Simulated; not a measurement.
**URPBEx+PW92c(a = 0.25)/6-311G (sfX2C, density fitting with def2-universal-jkfit, exact exchange 0.25) run of C2H3O2 (SMILES CC([O])=O)**

What is the vertical ionisation energy of C2H3O2 at URPBEx+PW92c(a = 0.25)/6-311G (sfX2C, density fitting with def2-universal-jkfit, exact exchange 0.25)? 

Program for the calculation: unnamed code.

9 further runs of the same task are left out: 4 that didn't finish, 5 set aside as unsound or not needed.

## Step 1: Starting point

C2H3O2 has 7 atoms, charge 0, and is taken as a doublet. As SMILES, `CC([O])=O`. The shape is that of a PBE0-D4/def2-TZVP optimisation.

Bond lengths: C1–C2 1.483 Å, C2–O3 1.251 Å, C2–O4 1.249 Å, C1–H5 1.090 Å, C1–H6 1.092 Å, C1–H7 1.092 Å. Angles: C1–C2–O3 124.3°, C1–C2–O4 124.7°, O3–C2–O4 111.0°, C2–C1–H5 110.3°, C2–C1–H6 109.3°, C2–C1–H7 109.2°, H5–C1–H6 110.1°, H5–C1–H7 109.9°, H6–C1–H7 108.0°.

## Step 2: A single-point energy at URPBEx+PW92c(a = 0.25)/6-311G (sfX2C, density fitting with def2-universal-jkfit, exact exchange 0.25)

The input, in.yaml:

```yaml
crystal:
  periodic: [false, false, false]
  atoms:
    - {symbol: C, position_ang: [-0.205800, 0.612400, -0.181600]}
    - {symbol: C, position_ang: [0.251400, -0.748200, 0.190400]}
    - {symbol: O, position_ang: [1.053300, -0.992800, 1.119400]}
    - {symbol: O, position_ang: [-0.108400, -1.799900, -0.380000]}
    - {symbol: H, position_ang: [-0.923800, 0.559300, -0.999400]}
    - {symbol: H, position_ang: [-0.661900, 1.090200, 0.687400]}
    - {symbol: H, position_ang: [0.656400, 1.210900, -0.481900]}
basis:
  gaussian:
    orbitals: 6-311G.json
    fitting:
      mean_field: def2-universal-jkfit
magnetization:
  spin_polarized: true
  initial_magnetization: 1
hamiltonian:
  xc:
    text: |
      parameter a = 0.25
      exchange = (1 - a)*rpbe_x + a*exact_x
      correlation = pw_c
  pseudopotentials: {relativity: scalar}
output:
  orbitals: {seedname: orbitals}
```

The basis set 6-311G is read from a file made from the Basis Set Exchange's data (not shown).

The run is started by

```
$ dft run in.yaml --threads 1 --pin off --max-ram 2610MiB --events-out events.jsonl --progress --plain --runs-dir runs
```

What it wrote:

```text
Warning: RAYON_NUM_THREADS=1 ignored (pool sized by the plan → 1); use --threads N
Functional definition: unnamed
  parameter a = 0.25
  exchange = (1 - a)*rpbe_x + a*exact_x
  correlation = pw_c
358 factors; integrals over basis functions are off by at most 3.4e-1 eV
mean field evaluation 1: about -6240.1302 eV, gradient 3.5e1 eV
mean field evaluation 2: about -6239.0927 eV, gradient 4.0e1 eV
mean field evaluation 4: about -6244.7622 eV, gradient 1.5e0 eV
mean field evaluation 8: about -6244.7700 eV, gradient 8.2e-2 eV
mean field evaluation 16: about -6244.7701 eV, gradient 1.1e-4 eV
mean field evaluation 32: about -6243.8003 eV, gradient 9.0e0 eV
mean field -6244.77006963 eV, -229.4910672017 hartree, gradient 1.6e-5 eV, S^2 0.756992; 4 other end points of the search recorded, 0 dependent functions left out
reference -6244.77009570 eV, -229.4910681597 hartree; 16, 15 occupied and 45, 46 virtual orbitals, 358 factors
Total energy: -6244.77009570 eV, -229.4910681597 hartree
Relativity: scalar
```

It took 3 s on 1 thread of Arm Neoverse V2, shared host; peak memory 0.11 GiB.

## Step 3: The triplet cation, same level

in.yaml: that of step 2 with these lines changed.

```diff
@@ -15,5 +15,6 @@
       mean_field: def2-universal-jkfit
+total_charge: 1
 magnetization:
   spin_polarized: true
-  initial_magnetization: 1
+  initial_magnetization: 2
 hamiltonian:
```

The basis set 6-311G is read from a file made from the Basis Set Exchange's data (not shown).

The run is started by

```
$ dft run in.yaml --threads 1 --pin off --max-ram 2610MiB --events-out events.jsonl --progress --plain --runs-dir runs
```

What it wrote:

```text
Warning: RAYON_NUM_THREADS=1 ignored (pool sized by the plan → 1); use --threads N
Functional definition: unnamed
  parameter a = 0.25
  exchange = (1 - a)*rpbe_x + a*exact_x
  correlation = pw_c
358 factors; integrals over basis functions are off by at most 3.4e-1 eV
mean field evaluation 1: about -6226.4906 eV, gradient 3.9e1 eV
mean field evaluation 2: about -6227.3747 eV, gradient 3.5e1 eV
mean field evaluation 4: about -6232.3583 eV, gradient 8.0e0 eV
mean field evaluation 8: about -6232.6041 eV, gradient 2.0e-1 eV
mean field evaluation 16: about -6233.0448 eV, gradient 3.1e0 eV
mean field evaluation 32: about -6232.5302 eV, gradient 2.9e0 eV
mean field -6233.29028868 eV, -229.0691930332 hartree, gradient 2.0e-5 eV, S^2 2.007856; 4 other end points of the search recorded, 0 dependent functions left out
reference -6233.29031167 eV, -229.0691938780 hartree; 16, 14 occupied and 45, 47 virtual orbitals, 358 factors
Total energy: -6233.29031167 eV, -229.0691938780 hartree
Relativity: scalar
```

Wall time 3.6 s (1 thread of Arm Neoverse V2, shared host); peak memory 0.11 GiB.

## Step 4: Results

At URPBEx+PW92c(a = 0.25)/6-311G (sfX2C, density fitting with def2-universal-jkfit, exact exchange 0.25):

```
                                          quantity          value
                      doublet C2H3O2: total energy  -229.49107 Eh
doublet C2H3O2: HOMO energy (highest over α and β)       -8.81 eV
 doublet C2H3O2: LUMO energy (lowest over α and β)       -5.16 eV
                              doublet C2H3O2: ⟨S²⟩          0.757
                      triplet cation: total energy  -229.06919 Eh
triplet cation: HOMO energy (highest over α and β)      -18.13 eV
 triplet cation: LUMO energy (lowest over α and β)      -14.13 eV
                              triplet cation: ⟨S²⟩          2.008
vertical ionisation energy (to the triplet cation)      11.480 eV
```

The vertical ionisation energy comes to 11.48 eV (265 kcal/mol).
